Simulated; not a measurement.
# Two structures, one formula

Two relaxed structures of CHOS2 (charge +1), closed shell (PBE0-D4/def2-TZVP; forces vanish, vibrations not checked).

A:

```tsv
atom	x (Å)	y (Å)	z (Å)
O1	0.9173	-1.2052	1.5555
C2	0.8980	-0.5434	0.6477
S3	0.8704	0.4184	-0.6950
S4	-1.1349	0.1197	-1.0945
H5	-1.5508	1.2105	-0.4138
```

B:

O1  (0.405, -1.281, 1.514)
C2  (0.363, -0.566, 0.476)
S3  (1.297, 0.432, -0.493)
S4  (-0.803, -0.172, -0.645)
H5  (1.272, -1.303, 1.962)
(Å)

Basis: def2-TZVPP; cores frozen in the correlated methods. B3LYP uses VWN-RPA correlation.

Problem. Which structure is lower at CCSD(T), and by how much? (Judge from chemistry; the value comes from the calculation.)

Solution. By the calculation: A, by 11.66 kcal/mol (electronic energy, against the other). By their contacts, A is CHOS₂ ([O][C][S][SH]), total charge +1 and B is CHOS₂ ([OH][C]1[S][S]1), total charge +1.

All methods give the same order:

| method | E(B) − E(A) (kcal/mol) |
| --- | --- |
| PBE-D4 | 7.73 |
| r2SCAN-D4 | 8.89 |
| PBE0-D4 | 7.69 |
| B3LYP-D4 | 11.31 |
| wB97M-V | 11.10 |
| HF | 18.54 |
| MP2 | 11.89 |
| CCSD | 13.07 |
| CCSD(T) | 11.66 |

T1 diagnostic: at most 0.020.

Labels in which every atom is bracketed show which atoms are joined, not bond orders.

For scale, one of the runs: CCSD(T)/def2-TZVPP, 160 basis functions, launched by `dft run in.yaml --threads 2 --pin off --events-out ev --progress --plain --max-ram 4352MiB`. The run took 21 s on 2 CPU threads of an Arm Neoverse V2 (shared host), with 1.1 GiB of host memory at its peak.
